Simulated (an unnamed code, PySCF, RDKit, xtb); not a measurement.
# [C2FO2]+: a search for the lowest isomer, part 2 of 2

Task: start from the formula [C2FO2]+ (charge +1), draw up candidate structures, narrow them down in stages, and characterise the one that lies lowest at 298.15 K.

xtb, the unnamed code and PySCF; isolated molecules.

### 12 Frequencies after a tight-binding relaxation (GFN2-xTB)

start.xyz

```xyz
5
c308a
C     -1.057784    -1.776416    -0.079269
C      0.122854    -0.722618    -0.105334
F      0.361179    -0.293389     1.087946
O     -1.852699    -2.535451    -0.336409
O      0.585267    -0.500019    -1.168302
```

Started as:

```console
$ xtb start.xyz --gfn 2 --ohess tight --chrg 1
```

Output, cut to the lines that bear on the results:

```text
* xtb version 6.7.1
[...]
          :  # basis functions                  20          :
[...]
          :  # electrons                        26          :
[...]
          :  Hamiltonian                  GFN2-xTB          :
[...]
          :  net charge                          1          :
          :  unpaired electrons                  0          :
[...]
   *** convergence criteria satisfied after 11 iterations ***
[...]
   *** GEOMETRY OPTIMIZATION CONVERGED AFTER 11 ITERATIONS ***
[...]
   *** convergence criteria satisfied after 3 iterations ***
[...]
         ::                     SUMMARY                     ::
         :::::::::::::::::::::::::::::::::::::::::::::::::::::
         :: total energy             -16.517651107826 Eh    ::
         :: gradient norm              0.000292416862 Eh/a0 ::
         :: HOMO-LUMO gap              3.433853474652 eV    ::
         ::.................................................::
         :: SCC energy               -16.684450489648 Eh    ::
         :: -> isotropic ES            0.198917889755 Eh    ::
         :: -> anisotropic ES         -0.002705896829 Eh    ::
         :: -> anisotropic XC         -0.003447662821 Eh    ::
         :: -> dispersion             -0.001709723349 Eh    ::
         :: repulsion energy           0.166799381822 Eh    ::
         :: add. restraining           0.000000000000 Eh    ::
         :: total charge               1.000000000000 e     ::
         :::::::::::::::::::::::::::::::::::::::::::::::::::::
[...]
        13        2.0000           -0.7777972             -21.1649 (HOMO)
        14                         -0.6516052             -17.7311 (LUMO)
[...]
     #   Z          covCN         q      C6AA      α(0)
     1   6 C        1.829     0.333    23.749     7.873
     2   6 C        2.610     0.457    19.383     7.200
     3   9 F        0.786    -0.003     9.388     3.619
     4   8 O        0.856     0.270    11.947     4.634
     5   8 O        0.859    -0.058    15.902     5.347
[...]
          | TOTAL ENERGY              -16.517651107828 Eh   |
          | TOTAL ENTHALPY            -16.493520214100 Eh   |
          | TOTAL FREE ENERGY         -16.527335200417 Eh   |
          | GRADIENT NORM               0.000292591622 Eh/α |
[...]
```

### 13 Electronic excitations (TD-PBE0/def2-SVPD)

An in-house driver calls PySCF's response routines at TD-PBE0/def2-SVPD; it has no typed input.

Output:

```text
coarse grid: 5432 points
cycle   1  E = -325.1642513439  dE =  1.507e+00  |g| = 1.168e+00  |ddm| = 2.878e+00
cycle   2  E = -323.3295114668  dE =  1.835e+00  |g| = 3.309e+00  |ddm| = 3.592e+00
cycle   3  E = -325.4627303729  dE = -2.133e+00  |g| = 2.538e-01  |ddm| = 2.785e+00
cycle   4  E = -325.4645548426  dE = -1.824e-03  |g| = 2.383e-01  |ddm| = 3.626e-01
cycle   5  E = -325.4742856518  dE = -9.731e-03  |g| = 6.224e-02  |ddm| = 1.884e-01
cycle   6  E = -325.4749063770  dE = -6.207e-04  |g| = 2.359e-02  |ddm| = 5.312e-02
cycle   7  E = -325.4750110399  dE = -1.047e-04  |g| = 5.052e-03  |ddm| = 2.038e-02
cycle   8  E = -325.4750159555  dE = -4.916e-06  |g| = 1.139e-03  |ddm| = 5.067e-03
final grid: 56440 points
cycle   9  E = -325.5327814037  dE =  2.411e-05  |g| = 1.589e-02  |ddm| = 3.737e-02
cycle  10  E = -325.5325383438  dE =  2.431e-04  |g| = 3.932e-02  |ddm| = 3.675e-02
cycle  11  E = -325.5328276082  dE = -2.893e-04  |g| = 1.218e-03  |ddm| = 2.661e-02
cycle  12  E = -325.5328278481  dE = -2.398e-07  |g| = 2.434e-04  |ddm| = 1.031e-03
cycle  13  E = -325.5328278583  dE = -1.021e-08  |g| = 7.249e-05  |ddm| = 2.715e-04
cycle  14  E = -325.5328278586  dE = -3.494e-10  |g| = 6.210e-05  |ddm| = 9.465e-05
cycle  15  E = -325.5328278594  dE = -7.382e-10  |g| = 4.645e-06  |ddm| = 4.549e-05
converged SCF energy = -325.5328278594

Static polarisability (au): isotropic 25.732, principal 16.227 25.339 35.629

Singlet excitations
state   eV       nm        f      main configurations
  1   4.7221    262.6   0.00066   H->L 0.97
  2   6.2738    197.6   0.02051   H->L+1 0.65, H-1->L 0.34
  3   7.3264    169.2   0.00076   H-1->L+1 0.95
  4   7.3936    167.7   0.00000   H-2->L 0.94
  5   7.6534    162.0   0.14092   H-1->L 0.60, H->L+1 0.29
  6   8.4719    146.3   0.00023   H-3->L 0.52, H->L+2 0.22, H-5->L 0.20
  7   8.5754    144.6   0.01269   H-2->L+1 0.94
  8   8.7571    141.6   0.00152   H->L+2 0.74, H-3->L 0.16

Triplet excitations (Tamm-Dancoff, eV): 4.0977 5.0869 5.3885
```

The roots found:

```
excited state  energy (eV)  strength
            1        4.722    0.0007
            2        6.274    0.0205
            3        7.326    0.0008
            4        7.394    0.0000
            5        7.653    0.1409
            6        8.472    0.0002
            7        8.575    0.0127
            8        8.757    0.0015
```

### 14 NMR shieldings (GIAO PBE0/pcSseg-1)

An in-house driver calls PySCF's response routines at GIAO PBE0/pcSseg-1; it has no typed input.

Output:

```text
coarse grid: 5432 points
cycle   1  E = -325.3594604439  dE =  1.531e+00  |g| = 1.205e+00  |ddm| = 2.185e+00
cycle   2  E = -323.4438888131  dE =  1.916e+00  |g| = 3.426e+00  |ddm| = 2.565e+00
cycle   3  E = -325.6626427332  dE = -2.219e+00  |g| = 2.673e-01  |ddm| = 1.989e+00
cycle   4  E = -325.6639464234  dE = -1.304e-03  |g| = 2.571e-01  |ddm| = 2.501e-01
cycle   5  E = -325.6744973619  dE = -1.055e-02  |g| = 6.187e-02  |ddm| = 1.323e-01
cycle   6  E = -325.6750790467  dE = -5.817e-04  |g| = 2.461e-02  |ddm| = 3.278e-02
cycle   7  E = -325.6751906515  dE = -1.116e-04  |g| = 5.042e-03  |ddm| = 1.402e-02
cycle   8  E = -325.6751953545  dE = -4.703e-06  |g| = 1.125e-03  |ddm| = 3.142e-03
final grid: 56440 points
cycle   9  E = -325.7332486155  dE =  2.690e-05  |g| = 1.712e-02  |ddm| = 1.443e-02
cycle  10  E = -325.7329754361  dE =  2.732e-04  |g| = 4.242e-02  |ddm| = 2.641e-02
cycle  11  E = -325.7332998562  dE = -3.244e-04  |g| = 1.263e-03  |ddm| = 1.923e-02
cycle  12  E = -325.7333000936  dE = -2.374e-07  |g| = 2.941e-04  |ddm| = 6.582e-04
cycle  13  E = -325.7333001069  dE = -1.328e-08  |g| = 1.112e-04  |ddm| = 2.025e-04
cycle  14  E = -325.7333001085  dE = -1.613e-09  |g| = 6.325e-05  |ddm| = 7.824e-05
cycle  15  E = -325.7333001092  dE = -7.192e-10  |g| = 6.502e-06  |ddm| = 3.212e-05
converged SCF energy = -325.7333001092

GIAO shielding tensors (ppm)
atom      isotropic    diamagn.    paramagn.     s11        s22        s33       span
  0 C       46.481     260.794    -214.313    -71.439    -57.105    267.987    339.426
  1 C       54.517     248.354    -193.837    -78.964     33.956    208.559    287.523
  2 F      106.957     469.384    -362.426    -66.280    136.739    250.413    316.693
  3 O      -48.610     392.727    -441.337   -257.941   -212.411    324.523    582.464
  4 O     -232.590     393.214    -625.803   -576.794   -263.837    142.862    719.656
```

Isotropic shieldings, averaged over atoms that the bond graph makes equivalent (absolute, not shifts):

```
atoms  shielding (ppm)
   C1             46.5
   C2             54.5
   F3            107.0
   O4            -48.6
   O5           -232.6
```

### 15 One electron fewer at the same geometry (PBE0/def2-TZVPD)

input.yaml

```yaml
crystal:
  periodic: [false, false, false]
  atoms:
    - {symbol: C, position_ang: [-1.057784, -1.776416, -0.079269]}
    - {symbol: C, position_ang: [0.122854, -0.722618, -0.105334]}
    - {symbol: F, position_ang: [0.361179, -0.293389, 1.087946]}
    - {symbol: O, position_ang: [-1.852699, -2.535451, -0.336409]}
    - {symbol: O, position_ang: [0.585267, -0.500019, -1.168302]}
basis:
  gaussian:
    orbitals: def2-TZVPD
total_charge: 2
magnetization:
  spin_polarized: true
  initial_magnetization: 1
hamiltonian:
  xc: {name: PBE0}
```

Started as:

```console
$ dft run input.yaml --threads 1 --pin off --max-ram 2610MiB --events-out events.jsonl --progress --plain --runs-dir runs
```

Output:

```text
Warning: RAYON_NUM_THREADS=1 ignored (pool sized by the plan → 1); use --threads N
[... 2 set-up lines as earlier in the session ...]
  parameter a = 0.25
  parameter kappa = 0.804
  parameter beta = 0.06672455060314922
  exchange = (1 - a)*pbe_x(kappa = kappa, mu = beta*pi^2/3) + a*exact_x
  correlation = pbe_c(beta = beta)
913 factors; their error is unknown
mean field evaluation 1: about -8836.3983 eV, gradient 6.5e1 eV
mean field evaluation 2: about -8787.5958 eV, gradient 1.3e2 eV
mean field evaluation 4: about -8847.4648 eV, gradient 1.2e1 eV
mean field evaluation 8: about -8847.9528 eV, gradient 1.5e-1 eV
mean field evaluation 16: about -8847.9822 eV, gradient 1.5e-3 eV
mean field -8847.98215606 eV, -325.1573468573 hartree, gradient 3.1e-5 eV, S^2 0.758148; 2 other end points of the search recorded, 0 dependent functions left out
reference -8847.98217716 eV, -325.1573476331 hartree; 18, 17 occupied and 176, 177 virtual orbitals, 913 factors
Total energy: -8847.98217716 eV, -325.1573476331 hartree
```

Wall time 6 s (1 thread of Intel Xeon 6975P-C (Granite Rapids), shared host).

Difference from the parent: 20.26 eV.

### 16 One electron more at the same geometry (PBE0/def2-TZVPD)

input.yaml

```yaml
crystal:
  periodic: [false, false, false]
  atoms:
    - symbol: C
      position_ang: [-1.057784, -1.776416, -0.079269]
    - symbol: C
      position_ang: [0.122854, -0.722618, -0.105334]
    - symbol: F
      position_ang: [0.361179, -0.293389, 1.087946]
    - symbol: O
      position_ang: [-1.852699, -2.535451, -0.336409]
    - symbol: O
      position_ang: [0.585267, -0.500019, -1.168302]
basis:
  gaussian: {orbitals: def2-TZVPD}
magnetization: {spin_polarized: true, initial_magnetization: 1}
hamiltonian: {xc: pbe0}
scf: {lower_state_search: "off"}
```

Started as:

```console
$ dft run input.yaml --threads 1 --pin off --max-ram 2610MiB --events-out events.jsonl --progress --plain --runs-dir runs
```

Output, cut to the lines that bear on the results:

```text
Warning: RAYON_NUM_THREADS=1 ignored (pool sized by the plan → 1); use --threads N
[... 2 set-up lines as earlier in the session ...]
[...]
913 factors; their error is unknown
[...]
mean field -8876.51514847 eV, -326.2059149882 hartree, gradient 5.2e-6 eV, S^2 0.754288; 0 other end points of the search recorded, 0 dependent functions left out
reference -8876.51518864 eV, -326.2059164643 hartree; 19, 18 occupied and 175, 176 virtual orbitals, 913 factors
Total energy: -8876.51518864 eV, -326.2059164643 hartree
Checks for a lower state left out: stability, starts, cluster_reference, orbital_swaps, neighbouring_geometries, increment
```

Wall time 3.9 s (1 thread of Intel Xeon 6975P-C (Granite Rapids), shared host).

Parent less the species with the added electron: 8.27 eV.

### 17 The triplet at the same geometry (PBE0/def2-TZVPD)

Changes to input.yaml since step 16:

```diff
@@ -14,5 +14,9 @@
 basis:
-  gaussian: {orbitals: def2-TZVPD}
-magnetization: {spin_polarized: true, initial_magnetization: 1}
-hamiltonian: {xc: pbe0}
-scf: {lower_state_search: "off"}
+  gaussian:
+    orbitals: def2-TZVPD
+total_charge: 1
+magnetization:
+  spin_polarized: true
+  initial_magnetization: 2
+hamiltonian:
+  xc: pbe0
```

Started as:

```console
$ dft run input.yaml --threads 1 --pin off --max-ram 2610MiB --events-out events.jsonl --progress --plain --runs-dir runs
```

Output, cut to the lines that bear on the results:

```text
Warning: RAYON_NUM_THREADS=1 ignored (pool sized by the plan → 1); use --threads N
[... 7 set-up lines as earlier in the session ...]
913 factors; their error is unknown
mean field evaluation 1: about -8857.9673 eV, gradient 4.7e1 eV
mean field evaluation 2: about -8841.1962 eV, gradient 8.3e1 eV
mean field evaluation 4: about -8864.0053 eV, gradient 5.4e0 eV
mean field evaluation 8: about -8864.1048 eV, gradient 2.0e-1 eV
mean field evaluation 16: about -8864.1367 eV, gradient 3.1e-3 eV
mean field -8864.13674552 eV, -325.7510170702 hartree, gradient 3.5e-5 eV, S^2 2.006768; 2 other end points of the search recorded, 0 dependent functions left out
reference -8864.13677728 eV, -325.7510182375 hartree; 19, 17 occupied and 175, 177 virtual orbitals, 913 factors
Total energy: -8864.13677728 eV, -325.7510182375 hartree
```

It took 6.9 s on 1 thread of Intel Xeon 6975P-C (Granite Rapids), shared host.

It lies 4.11 eV above the singlet.

### 18 Stability of the closed-shell solution (PBE0/def2-SVP)

geometry.xyz

```xyz
5
C2FO2
C     -1.057784    -1.776416    -0.079269
C      0.122854    -0.722618    -0.105334
F      0.361179    -0.293389     1.087946
O     -1.852699    -2.535451    -0.336409
O      0.585267    -0.500019    -1.168302
```

input.py

```python
# O=[C+]C(=O)F
from pyscf import gto, dft

molecule = gto.M(
    atom='geometry.xyz',
    verbose=3,
    max_memory=1860,
    charge=1,
    spin=0,
    basis='def2-svp',
)

calc0 = dft.RKS(molecule, xc='pbe0')
calc0 = calc0.density_fit(auxbasis='def2-universal-jkfit')
calc0.grids.level = 3
calc0.max_cycle = 100
calc0.kernel()
if not calc0.converged:
    calc0 = calc0.newton().run(calc0.mo_coeff, calc0.mo_occ)

energy = calc0.e_tot
print('E = %.10f Eh' % energy)
mo_i, mo_e, stable_i, stable_e = calc0.stability(internal=True, external=True, return_status=True)
print('stable: internal', stable_i, 'external', stable_e)
```

Started as:

```console
$ OMP_NUM_THREADS=1 python input.py
```

Output:

```text
converged SCF energy = -325.516208159314
E = -325.5162081593 Eh
<class 'pyscf.df.df_jk.DFRKS'> wavefunction is stable in the internal stability analysis
<class 'pyscf.df.df_jk.DFRKS'> wavefunction is stable in the real -> complex stability analysis
<class 'pyscf.df.df_jk.DFRKS'> wavefunction is stable in the RHF/RKS -> UHF/UKS stability analysis
stable: internal True external True
```

### 19 What came out

The summary covers parts 1 to 2.

```
                                                       quantity                                                                   value
                                         lowest structure found                                               O=[C+]C(=O)F, singlet, Cs
                                                         funnel  13 starts, 8 minima at GFN2-xTB, 7 screening runs, 3 relaxed, 1 ranked
harmonic wavenumbers, lowest and highest (BLYP-D3(BJ)/def2-SVP)                                                       167 and 2257 cm⁻¹
                            rotational constants, same geometry                                            0.3775, 0.1318, 0.09768 cm⁻¹
                                  HOMO energy (PBE0/def2-TZVPD)                                                               -17.67 eV
                                  LUMO energy (PBE0/def2-TZVPD)                                                               -10.89 eV
                                HOMO–LUMO gap (PBE0/def2-TZVPD)                                                                 6.78 eV
                          lowest excitation (TD-PBE0/def2-SVPD)                                                     4.72 eV (f = 0.001)
                   strongest of the states computed, same level                                                     7.65 eV (f = 0.141)
            lowest triplet excitation, same level, Tamm-Dancoff                                                                 4.10 eV
                                     vertical ionisation energy                                                                20.26 eV
                 vertical recombination energy (electron added)                                                                 8.27 eV
                                  vertical triplet less singlet                                                                +4.11 eV
```

The lowest structure found is `O=[C+]C(=O)F`. Only this structure reached the final ranking, so no rival was compared at the last level. The search is not exhaustive (a finite list of starts, one conformer a finalist), so a lower isomer can't be ruled out.
